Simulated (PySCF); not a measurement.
**Gas-phase XPS of `C=CCPCC`, computed**

Species: C5H11P.
Geometry (PBE0-D3(BJ)/def2-SVP, Å), atoms numbered from 1 in this order:
```xyz
17
C5H11P angstrom
C      3.3235   -0.3298   -0.7764
C      2.5038   -0.3334    0.2767
C      1.0802   -0.7807    0.2569
P     -0.0811    0.6648    0.5217
C     -1.7070   -0.1659    0.1519
C     -2.8486    0.8335    0.0302
H      4.3511    0.0328   -0.6919
H      2.9979   -0.6902   -1.7581
H      2.8738    0.0468    1.2373
H      0.8882   -1.4758    1.0931
H      0.8417   -1.3095   -0.6799
H      0.1130    1.2580   -0.7656
H     -1.8974   -0.8581    0.9901
H     -1.6269   -0.7844   -0.7575
H     -2.9672    1.4229    0.9527
H     -2.6761    1.5429   -0.7950
H     -3.8041    0.3235   -0.1681
```

Method used: delta-SCF UKS SCAN, pcX-2 on the ionised atom, pcseg-1 elsewhere, spin-free X2C (PySCF). These are vertical core ionisation energies against the vacuum level, from separate self-consistent calculations with and without the core hole.

Task: What binding energy does each computed site have?

Result: 
| atom(s) | bonded to | level | binding energy (eV) | 2p1/2 (eV) | above the level's lowest (eV) | count |
| --- | --- | --- | --- | --- | --- | --- |
| P4 | 2 C and H | P 1s | 2149.51 | – | 0.00 | 1 |
| C6 | C and 3 H | C 1s | 290.69 | – | +0.71 | 1 |
| C3 | C, 2 H and P | C 1s | 290.54 | – | +0.56 | 1 |
| C2 | C (double bond), C and H | C 1s | 290.54 | – | +0.56 | 1 |
| C5 | C, 2 H and P | C 1s | 290.46 | – | +0.48 | 1 |
| C1 | C (double bond) and 2 H | C 1s | 289.98 | – | 0.00 | 1 |
| P4 | 2 C and H | P 2p3/2 | 135.94 | 136.84 | 0.00 | 1 |

The listed C 1s values span 0.71 eV, from C1 (bonded to C (double bond) and 2 H) to C6 (bonded to C and 3 H). The widest gap between neighbouring values is 0.48 eV, between 289.98 and 290.46 eV. Summing the Pauling electronegativity differences to the bonded atoms, each weighted by its formal bond order, gives -0.70 for the lowest site and -1.05 for the highest; the largest sum, -0.35, belongs to C2, 0.15 eV below the top. The smallest sum, -1.06, belongs to C5, 0.48 eV above the lowest. The values 290.54 and 290.54 eV lie too close for their order to be trusted.

Task: Which photon energy gives electrons from C 1s of C3 a kinetic energy of 200 eV, and what is their de Broglie wavelength?

Result: hν = 290.54 + 200 = 490.54 eV, recoil neglected; λ = 12.264 Å/√(E/eV) = 0.87 Å.

Task: Express the binding energy of C 1s of C3 in atomic units and per mole.

Result: 290.54 eV = 10.6771 Eh = 28033 kJ/mol.

The 2p values add to the ΔSCF energy of one spin-free hole a correction within the shell (spin–orbit coupling, ligand field). 2p1/2 minus 2p3/2 (ligand field included): P 0.90 eV. One conformer (not necessarily the lowest) at the PBE0-D3(BJ)/def2-SVP geometry, without solvent, vibrations or thermal averaging.

Timing: the PySCF run behind this (17 atoms in its input) took 38 s of wall time on one thread of AMD EPYC 9R45, with a peak memory of 0.71 GiB. The host was shared with other jobs.
